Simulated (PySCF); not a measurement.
Geometry:
```json
{"atom": "C1", "x (Å)": "-0.772", "y (Å)": "-0.683", "z (Å)": "-0.167"}
{"atom": "C2", "x (Å)": "0.654", "y (Å)": "-0.724", "z (Å)": "0.370"}
{"atom": "C3", "x (Å)": "1.368", "y (Å)": "0.464", "z (Å)": "-0.253"}
{"atom": "S4", "x (Å)": "0.153", "y (Å)": "1.835", "z (Å)": "-0.268"}
{"atom": "C5", "x (Å)": "-1.268", "y (Å)": "0.733", "z (Å)": "0.076"}
{"atom": "H6", "x (Å)": "-1.416", "y (Å)": "-1.410", "z (Å)": "0.329"}
{"atom": "H7", "x (Å)": "-0.768", "y (Å)": "-0.895", "z (Å)": "-1.238"}
{"atom": "H8", "x (Å)": "0.640", "y (Å)": "-0.619", "z (Å)": "1.457"}
{"atom": "H9", "x (Å)": "1.159", "y (Å)": "-1.656", "z (Å)": "0.116"}
{"atom": "H10", "x (Å)": "2.241", "y (Å)": "0.786", "z (Å)": "0.309"}
{"atom": "H11", "x (Å)": "1.655", "y (Å)": "0.265", "z (Å)": "-1.286"}
{"atom": "H12", "x (Å)": "-2.090", "y (Å)": "1.019", "z (Å)": "-0.577"}
{"atom": "H13", "x (Å)": "-1.562", "y (Å)": "0.884", "z (Å)": "1.115"}
```

Geometry: GFN2-xTB; GIAO shifts from PySCF 2.14.0 with density-fitted response routines, gas phase, non-relativistic, averaged over equivalent atoms.

At KT2/cc-pVDZ (114 basis functions, 13 s wall time on 1 thread of an Arm Neoverse V2, shared host):
```csv
atoms,δ (ppm)
C3/C5,37.5
C1/C2,35.2
H10/H11/H12/H13,2.95
H6/H7/H8/H9,1.93
```

References, each an isolated molecule treated in the same way: ¹³C (σ = 197.76 ppm) and ¹H (σ = 31.66 ppm) against TMS.

Question: Predict the values at PBE0/pcSseg-1 on the same geometry.

Answer: 
```
          atoms  δ at PBE0/pcSseg-1  change
          C3/C5                36.8    -0.7
          C1/C2                34.3    -0.9
H10/H11/H12/H13                2.85   -0.10
    H6/H7/H8/H9                1.77   -0.16
```

Scale: ¹³C (σref 186.93), ¹H (σref 31.72) vs TMS (reference shieldings calculated alike).

The largest change is at C1/C2 (sp3 CH2 in a ring). Cost: 132 basis functions, 9.5 s wall time on 1 thread of an Arm Neoverse V2, shared host.
